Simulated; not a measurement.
The input, for the program:

```yaml
crystal:
  periodic: [false, false, false]
  atoms:
    - {symbol: As, position_ang: [0.000180, 0.000018, -0.032875]}
    - {symbol: H, position_ang: [1.259297, 0.013995, 0.821503]}
    - {symbol: H, position_ang: [-0.648855, 1.086822, 0.811601]}
    - {symbol: H, position_ang: [-0.623856, -1.102121, 0.810570]}
basis:
  gaussian: {orbitals: 6-31G}
correlation: {active_space: {window: {electrons: 2, orbitals: 2}, states: [{multiplicity: 1, irrep: Sigma, weights: [1]}]}}
accuracy: high
scf: {omitted_lower_state_checks: [cluster_reference]}
```

```sh
$ dft run in.yaml --threads 1 --pin off --events-out ev --progress --plain --max-ram 2393MiB
```

Q: What does the program do with this input?

A: Stopped by an error. The input was made wrong on purpose (irrep not in the group), so the run isn't a sound calculation of what was asked.
```
these checks for a lower state are left out or cut short: cluster_reference
the irreps are read with x along [0.000, -0.000, 1.000], y along [-1.000, -0.011, 0.000] and z along [0.011, -1.000, -0.000] of the geometry given
599 factors; integrals over basis functions are off by at most 3.9e-9 eV
mean field evaluation 1: about -60832.2453 eV, gradient 8.2e0 eV
mean field evaluation 2: about -60832.2487 eV, gradient 8.2e0 eV
mean field evaluation 4: about -60832.5966 eV, gradient 4.1e-1 eV
mean field evaluation 8: about -60832.5972 eV, gradient 8.0e-7 eV
mean field -60832.59721992 eV, -2235.5567140167 hartree, gradient 1.2e-8 eV, S^2 0.000000; 0 other end points of the search recorded, 0 dependent functions left out
reference -60832.59721992 eV, -2235.5567140167 hartree; 18, 18 occupied and 17, 17 virtual orbitals, 599 factors
Error: the irrep Sigma is not accepted for these orbitals, which take A', A'', or 1 to 2
```

Time and hardware: the run behind this (4 atoms in its input) lasted 0.39 s of wall time on one thread of Arm Neoverse V1. The host was shared, so the time is rough. The program was a development build.
